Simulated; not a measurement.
# SiH₄O + SiH₄: a complex and its separated parts

The complex below is one end of an elementary step. How strongly is it bound against its free parts?

The runs use an electronic-structure code, Gaussian basis; PBE0-D4/def2-TZVP structures, single points in def2-TZVPP, no counterpoise correction.

Levels: SPW92, PBE-D4, BLYP-D4, r2SCAN-D4, B97M-V, PBE0-D4, B3LYP-D4, r2SCAN0-D4, BHLYP-D4, CAM-B3LYP-D4, wB97X-V, wB97M-V, B2PLYP, PBE-QIDH, RPA on PBE, Hartree-Fock, MP2, CCSD, CCSD(T).

Cores are frozen in the correlated methods. B3LYP uses VWN-RPA correlation. B2PLYP carries no dispersion term here.

94 further runs of the same task are left out: 94 set aside as unsound or not needed.

## 1. The starting structure

The complex: 11 atoms, charge 0, spin multiplicity 1.

Atoms are counted from 1 here; the program's logs count them from 0.

Bond lengths: Si1–O2 1.647 Å, Si1–H3 1.489 Å, Si1–H4 1.482 Å, Si1–H5 1.489 Å, O2–H8 0.958 Å, H6–Si7 1.485 Å, Si7–H9 1.486 Å, Si7–H10 1.485 Å, Si7–H11 1.484 Å. Angles: O2–Si1–H3 111.8°, O2–Si1–H4 105.9°, O2–Si1–H5 111.6°, H3–Si1–H4 109.8°, H3–Si1–H5 108.0°, H4–Si1–H5 109.7°, Si1–O2–H8 117.9°, H6–Si7–H9 109.5°, H6–Si7–H10 109.5°, H6–Si7–H11 109.6°, H9–Si7–H10 109.3°, H9–Si7–H11 109.4°, H10–Si7–H11 109.5°.

As a file:

```xyz
11

Si   -0.1822    1.4048   -1.1124
O    -0.1154    2.2086    0.3240
H     1.1379    0.8265   -1.4847
H    -1.1703    0.3172   -0.9230
H    -0.6240    2.2963   -2.2201
H     0.7129   -0.6856    1.3129
Si    0.0920   -1.9985    1.0042
H     0.4896    2.9474    0.3959
H     0.6641   -3.0393    1.8968
H     0.3706   -2.3586   -0.4096
H    -1.3752   -1.9188    1.2160
```

Its parts: SiH₄O holds atoms 1, 2, 3, 4, 5, 8; SiH₄ holds atoms 6, 7, 9, 10, 11. Each part counts its atoms afresh in its own runs.

## 2. Relaxing SiH₄O alone

relax-a/in.yaml

```yaml
crystal:
  periodic: [false, false, false]
  atoms:
    - {symbol: Si, position_ang: [-0.182237, 1.404783, -1.112439]}
    - {symbol: O, position_ang: [-0.115447, 2.208599, 0.324008]}
    - {symbol: H, position_ang: [1.137915, 0.826456, -1.484723]}
    - {symbol: H, position_ang: [-1.170281, 0.317164, -0.922997]}
    - {symbol: H, position_ang: [-0.623971, 2.296323, -2.220076]}
    - {symbol: H, position_ang: [0.489565, 2.947447, 0.395940]}
basis:
  gaussian: {orbitals: def2-TZVP}
hamiltonian: {xc: pbe0, dispersion: d4}
relax: {f_tol: 0.005, max_steps: 200}
```

Started as:

```bash
$ dft run in.yaml --threads 4 --pin off --events-out ev --progress --plain --max-ram 9574MiB
```

The runs that follow: Relaxing SiH₄ alone; SPW92/def2-TZVPP; PBE-D4/def2-TZVPP; BLYP-D4/def2-TZVPP; r2SCAN-D4/def2-TZVPP; B97M-V/def2-TZVPP; PBE0-D4/def2-TZVPP; B3LYP-D4/def2-TZVPP; r2SCAN0-D4/def2-TZVPP; BHLYP-D4/def2-TZVPP; CAM-B3LYP-D4/def2-TZVPP; wB97X-V/def2-TZVPP; wB97M-V/def2-TZVPP; B2PLYP/def2-TZVPP; PBE-QIDH/def2-TZVPP; RPA on PBE/def2-TZVPP; CCSD(T)/def2-TZVPP; Vibrations of SiH₄O; Vibrations of SiH₄.

What does the calculation give? Wanted: complex less parts, CCSD(T)/def2-TZVPP; with zero-point energy; largest T1 diagnostic.

**Answer**, as computed:

| quantity | value |
| --- | --- |
| complex less parts, CCSD(T)/def2-TZVPP | -0.82 kcal/mol |
| with zero-point energy | -0.23 kcal/mol |
| largest T1 diagnostic | 0.011 |

In words: At CCSD(T) the complex lies 0.82 kcal/mol below its parts. Among the functionals r2SCAN-D4 lands nearest to CCSD(T) (-0.20 kcal/mol) and SPW92 farthest (-1.27 kcal/mol). Mean unsigned error by rung: LDA 1.27, GGA 0.48, meta-GGA 0.23, hybrid 0.42, range-separated hybrid 0.30, double hybrid 0.64 kcal/mol. PBE-D4 gives a relative energy 0.66 kcal/mol too low, an error of 80 % of the reference. No counterpoise was applied, and triple zeta lacks some correlation, so the CCSD(T) reference has a basis error of its own, and close matches with it are partly luck.

Run times: 160 of the runs behind this (inputs of 3 to 11 atoms) took 0.2 s to 2.5 min of wall time each (median 2.6 s), on 4 threads of Intel Xeon at 2.5 GHz. Of these: PBE-D4/def2-TZVPP (7 runs, 3 to 11 atoms), 0.3 to 2.6 s each; r2SCAN-D4/def2-TZVPP (7 runs, 3 to 11 atoms), 0.76 to 5.5 s each; PBE0-D4/def2-TZVP relaxation (4 runs, 3 to 8 atoms), 1.7 to 26 s each; r2SCAN0-D4/def2-TZVPP (7 runs, 3 to 11 atoms), 0.86 to 7 s each; wB97M-V/def2-TZVPP (7 runs, 3 to 11 atoms), 0.71 to 11 s each; PBE0-D4/def2-TZVP (2 runs, 11 atoms), 1.8 to 2.4 min each. This isn't a like-for-like benchmark. The hosts were shared, so the times are rough. The program was a development build.
